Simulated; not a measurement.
# SiH₂O: a reaction over two bond lengths

The runs use an electronic-structure code; RKS PBE0-D4/def2-TZVP.

## Step 1: Reference: SiH₂O by itself

input.yaml reads:

```yaml
crystal:
  periodic: [false, false, false]
  atoms:
    - { symbol: H, position_ang: [-1.3754, 0.0488, -0.2209] }
    - { symbol: O, position_ang: [-0.4312, -0.023, -0.8637] }
    - { symbol: Si, position_ang: [0.1751, 0.0943, 0.6559] }
    - { symbol: H, position_ang: [1.6315, -0.12, 0.4287] }
basis:
  gaussian: { orbitals: def2-TZVP }
hamiltonian:
  xc: pbe0
  dispersion: d4
output:
  forces: true
relax:
  f_tol: 0.02
  max_steps: 120
  constraints: [{ distance: [0, 2] }, { distance: [0, 1] }]
  escape_saddle: false
```

Launch:

```bash
$ dft run input.yaml --threads 1 --pin off --max-ram 2560MiB --backend cpu --events-out ev --progress --plain --runs-dir out
```

Q: Estimate wall time and peak memory on 1 thread of Intel Xeon 6975P-C (Granite Rapids), shared host.

About 2.4 s, with a peak of 0.13 GiB.
